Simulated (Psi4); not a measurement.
# P2H2F2 (SMILES FP(F)P): TPSS/6-311+G(d,p)

What is the vertical electron affinity of P2H2F2 at TPSS/6-311+G**? 

The results are computed with Psi4 1.11.

1 further run of the same task is left out (set aside as unsound or not needed).

**1. The structure to begin with**

P2H2F2: 6 atoms, total charge 0, spin state singlet. SMILES: `FP(F)P`. The shape is that of a GFN2-xTB optimisation. This is one conformer, not always the lowest.

Bond lengths: F1–P2 1.622 Å, P2–F3 1.622 Å, P2–P4 2.193 Å, P4–H5 1.398 Å, P4–H6 1.398 Å. Angles: F1–P2–F3 94.4°, F1–P2–P4 97.5°, F3–P2–P4 97.4°, P2–P4–H5 90.0°, P2–P4–H6 90.0°, H5–P4–H6 92.4°.

**2. A single-point energy at TPSS/6-311+G(d,p)**

f2h2p2.inp

```
memory 1600 mb

molecule m {
  F      1.613170    -1.191690     0.178290
  P      0.208050    -0.642660     0.773410
  F     -0.666010    -1.879960     0.193940
  P     -0.238210     0.792390    -0.824160
  H      0.502620     1.769410    -0.152160
  H     -1.419620     1.152510    -0.169320
  symmetry c1
}

set basis 6-311+G**
set puream true
set e_convergence 1e-09
set d_convergence 1e-08
set scf_type pk
set dft_radial_points 99
set dft_spherical_points 590

energy_value, wavefunction = energy("tpss", return_wfn=True)
oeprop(wavefunction, "WIBERG_LOWDIN_INDICES", "LOWDIN_CHARGES", "DIPOLE", title="TPSS")
```

Command:

```
psi4 -i f2h2p2.inp -o f2h2p2.out -n 1
```

f2h2p2.out:

```text
[...]
  Running in c1 symmetry.
[...]
  Nuclear repulsion =  232.994794530899355
[...]
  Multiplicity = 1
[...]
  Nalpha       = 25
  Nbeta        = 25
[...]
    Number of basis functions: 116
[...]
   @RKS iter   1:  -883.62880128398024   -1.68638e-01   6.31814e-03 ADIIS/DIIS
[...]
   @RKS iter  12:  -883.76963043600938   -1.08002e-11   4.24632e-09 DIIS
[...]
    Orbital Energies [Eh]
    ---------------------
    Doubly Occupied:
       1A    -76.696272     2A    -76.598783     3A    -24.429854
       4A    -24.429765     5A     -6.473225     6A     -6.387806
       7A     -4.654861     8A     -4.651182     9A     -4.644130
      10A     -4.565662    11A     -4.565126    12A     -4.561358
      13A     -1.166960    14A     -1.134111    15A     -0.663407
      16A     -0.573518    17A     -0.482963    18A     -0.446007
      19A     -0.440440    20A     -0.402735    21A     -0.382430
      22A     -0.371634    23A     -0.367053    24A     -0.303680
      25A     -0.239935
[...]
  @RKS Final Energy:  -883.76963043600938
   => Energetics <=
    Nuclear Repulsion Energy =            232.9947945308993553
    One-Electron Energy =               -1687.7207831839318715
    Two-Electron Energy =                 639.2546264284612789
    DFT Exchange-Correlation Energy =     -68.2982682114381134
    Empirical Dispersion Energy =           0.0000000000000000
    VV10 Nonlocal Energy =                  0.0000000000000000
    Total Energy =                       -883.7696304360093791
[...]
 Multipole Moments:
 ------------------------------------------------------------------------------------
     Multipole            Electronic (a.u.)      Nuclear  (a.u.)        Total (a.u.)
 ------------------------------------------------------------------------------------
 L = 1.  Multiply by 2.5417464519 to convert [e a0] to [Debye]
 Dipole X            :          1.1546209           -1.4323339           -0.2777130
 Dipole Y            :         -3.6730635            4.5768882            0.9038248
 Dipole Z            :          0.8134777           -0.5118189            0.3016588
 Magnitude           :                                                    0.9924826
[...]
```

Run time: 27 s. Hardware: 1 thread of Intel Xeon 6975P-C (Granite Rapids), shared host; peak memory 0.69 GiB.

**3. The doublet anion: energy and gradient at UTPSS/6-311+G(d,p)**

run.py

```python
import psi4

psi4.set_memory('1600 MB')
psi4.set_num_threads(1)
psi4.set_output_file('run.log', False)

geom = psi4.geometry("""
-1 2
F
P 1 1.621716
F 2 1.621936 1 94.44795
P 2 2.193341 1 97.49853 3 -98.10531
H 4 1.398206 2 89.96082 1 -87.3378
H 4 1.397938 5 92.44332 2 89.95818
symmetry c1
no_reorient
no_com
""")

psi4.set_options({
    'basis': '6-311+G**',
    'reference': 'uks',
    'puream': True,
    'e_convergence': 1e-09,
    'd_convergence': 1e-08,
    'scf_type': 'pk',
    'dft_radial_points': 99,
    'dft_spherical_points': 590,
    'maxiter': 200,
})

e, wfn = psi4.gradient("tpss", molecule=geom, return_wfn=True)
psi4.oeprop(wfn, "LOWDIN_CHARGES", "QUADRUPOLE", "DIPOLE", title="TPSS")
print('gradient / Eh bohr^-1')
print(e.np.round(6))
print(f'energy = {wfn.energy():.10f} Eh')
for k, v in sorted(psi4.core.scalar_variables().items()):
    print(f'{k:45s} {v:18.10f}')
```

Command:

```
python run.py
```

run.log:

```text
[...]
  Running in c1 symmetry.
[...]
  Nuclear repulsion =  232.994843149010194
[...]
  Multiplicity = 2
[...]
  Nalpha       = 26
  Nbeta        = 25
[...]
    Number of basis functions: 116
[...]
   @UKS iter   1:  -883.50657194938174   -4.64076e-02   7.21223e-03 DIIS/ADIIS
[...]
   @UKS iter  32:  -883.74652699755916    1.76215e-11   6.74761e-09 DIIS
[...]
   @S^2 Observed:                7.519403969E-01
[...]
  @UKS Final Energy:  -883.74652699755916
   => Energetics <=
    Nuclear Repulsion Energy =            232.9948431490101939
    One-Electron Energy =               -1697.8531264518494481
    Two-Electron Energy =                 649.6248479067991184
    DFT Exchange-Correlation Energy =     -68.5130916015190223
    Empirical Dispersion Energy =           0.0000000000000000
    VV10 Nonlocal Energy =                  0.0000000000000000
    Total Energy =                       -883.7465269975591582
[...]
  -Total Gradient:
     Atom            X                  Y                   Z
    ------   -----------------  -----------------  -----------------
       1       -0.000752884291     0.018257412856     0.052257222518
       2       -0.025946676999    -0.063774210730    -0.056884930465
       3        0.000967698949     0.053550296676     0.013910691210
       4        0.012512448797     0.004508031838     0.004002197794
       5        0.006435155096    -0.012070249706    -0.000076511649
       6        0.006782994495    -0.000556110126    -0.013275274508
[...]
 Multipole Moments:
 ------------------------------------------------------------------------------------
     Multipole            Electronic (a.u.)      Nuclear  (a.u.)        Total (a.u.)
 ------------------------------------------------------------------------------------
 L = 1.  Multiply by 2.5417464519 to convert [e a0] to [Debye]
 Dipole X            :          1.9306690           -2.9903207           -1.0596516
 Dipole Y            :         -2.8102507            2.7468757           -0.0633749
 Dipole Z            :         -2.6733543            2.6027086           -0.0706457
 Magnitude           :                                                    1.0638932
 L = 2.  Multiply by 1.3450342976 to convert [e a0^2] to [Debye ang]
 Quadrupole XX       :       -222.3743296          182.3474428          -40.0268868
 Quadrupole XY       :         69.1381819          -70.0284580           -0.8902761
[...]
```

Standard output:

```text
gradient / Eh bohr^-1
[[-7.5300e-04  1.8257e-02  5.2257e-02]
 [-2.5947e-02 -6.3774e-02 -5.6885e-02]
 [ 9.6800e-04  5.3550e-02  1.3911e-02]
 [ 1.2512e-02  4.5080e-03  4.0020e-03]
 [ 6.4350e-03 -1.2070e-02 -7.7000e-05]
 [ 6.7830e-03 -5.5600e-04 -1.3275e-02]]
energy = -883.7465269976 Eh
CURRENT ENERGY                                   -883.7465269976
CURRENT REFERENCE ENERGY                         -883.7465269976
DD SOLVATION ENERGY                                 0.0000000000
DFT FUNCTIONAL TOTAL ENERGY                      -883.7465269976
DFT TOTAL ENERGY                                 -883.7465269976
DFT VV10 ENERGY                                     0.0000000000
DFT XC ENERGY                                     -68.5130916015
GRID ELECTRONS ALPHA                               26.0000001369
GRID ELECTRONS BETA                                25.0000000357
GRID ELECTRONS TOTAL                               51.0000001726
NUCLEAR REPULSION ENERGY                          232.9948431490
ONE-ELECTRON ENERGY                             -1697.8531264518
PCM POLARIZATION ENERGY                             0.0000000000
PE ENERGY                                           0.0000000000
SCF ITERATION ENERGY                             -883.7465269976
SCF ITERATIONS                                     32.0000000000
SCF TOTAL ENERGY                                 -883.7465269976
TWO-ELECTRON ENERGY                               649.6248479068
XC GRID RADIAL POINTS                              99.0000000000
XC GRID SPHERICAL POINTS                          590.0000000000
XC GRID TOTAL POINTS                           338897.0000000000
```

Run time: 99 s. Hardware: 1 thread of Intel Xeon 6975P-C (Granite Rapids), shared host; peak memory 0.69 GiB.

**4. Outcome**

Level: TPSS/6-311+G**.

| quantity | value |
| --- | --- |
| singlet P2H2F2: total energy | -883.76963 Eh |
| singlet P2H2F2: dipole moment | 2.52 D |
| singlet P2H2F2: HOMO energy | -6.53 eV |
| singlet P2H2F2: LUMO energy | -2.02 eV |
| singlet P2H2F2: HOMO–LUMO gap | 4.51 eV |
| doublet anion: total energy | -883.74653 Eh |
| doublet anion: HOMO energy (highest over α and β) | 2.92 eV |
| doublet anion: LUMO energy (lowest over α and β) | 3.03 eV |
| doublet anion: ⟨S²⟩ | 0.752 |
| doublet anion: largest force on an atom | 4.593 eV/Å |
| vertical electron affinity (to the doublet anion) | -0.629 eV |

In words: The anion lies 0.63 eV (60.7 kJ/mol) above the neutral: the electron isn't bound at this level, and such a value depends on the basis. The HOMO (doublet anion) lies at positive energy, 2.92 eV, as semi-local functionals often give for anions; only total energies tell whether the electron is bound.
